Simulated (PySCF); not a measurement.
fluorochloroethylene, C2H2ClF, SMILES C=C(F)Cl, point group Cs.

Level: B3LYP/pcSseg-1 in PySCF (density fitting, grid level 2); geometry and Hessian at that level, cubic constants and property derivatives from steps of ±0.6 along each species' dimensionless normal coordinates, second-order vibrational perturbation theory. The parent has the commonest isotopes.

Equilibrium geometry (Å):

```tsv
atom	x	y	z
C1	-0.7360	-0.2118	0.0397
C2	0.5049	0.2250	-0.0771
F3	0.8037	1.4628	-0.4786
Cl4	1.9379	-0.7006	0.2596
H5	-1.5579	0.4554	-0.1984
H6	-0.9402	-1.2228	0.3685
```

(1) How much do zero-point and thermal motion change the parent's shieldings?

(2) And the bond lengths, in the parent and with ²H at 6?

(3) What are the dipole moments?

The study (211 SCF points, 85 basis functions) took 13 min on 1 thread of Arm Neoverse V1, shared host (rough), peak memory 0.46 GiB, launched as `OMP_NUM_THREADS=1 python ens_run.py task.json out`.

Results:

(1) 
| atom | σe (ppm) | anharmonic part, 0 K | harmonic part, 0 K | Δσ at 0 K | Δσ at 298.15 K | Δσ at 350 K |
| --- | --- | --- | --- | --- | --- | --- |
| C1 | 84.73 | -0.79 | -2.87 | -3.66 | -3.89 | -3.98 |
| C2 | 9.25 | -1.40 | -1.17 | -2.57 | -2.83 | -2.95 |
| F3 | 224.92 | -2.88 | -8.18 | -11.05 | -11.79 | -12.18 |
| Cl4 | 639.00 | -6.46 | -12.57 | -19.04 | -21.74 | -22.89 |
| H5 | 26.58 | -0.06 | -0.41 | -0.47 | -0.48 | -0.48 |
| H6 | 26.88 | -0.06 | -0.39 | -0.46 | -0.47 | -0.47 |

(2) 
```
  bond  re (Å)  ⟨r⟩ at 0 K  between mean positions  ⟨r⟩, labelled
 C1–C2  1.3207      1.3270                  1.3243         1.3269
 C2–F3  1.3351      1.3425                  1.3402         1.3424
C2–Cl4  1.7388      1.7455                  1.7442         1.7456
 C1–H5  1.0851      1.1053                  1.0862         1.1054
 C1–H6  1.0826      1.1025                  1.0839         1.0973
```

(3) 1.391 D at equilibrium; averaged at 0 K: parent 1.399 D; ²H at 6 1.403 D; ¹³C at 2 1.398 D; ¹³C at 1, ²H at 6 1.403 D; ²H at 5 1.401 D; ¹³C at 1 1.399 D; ³⁷Cl at 4, ²H at 6 1.403 D.
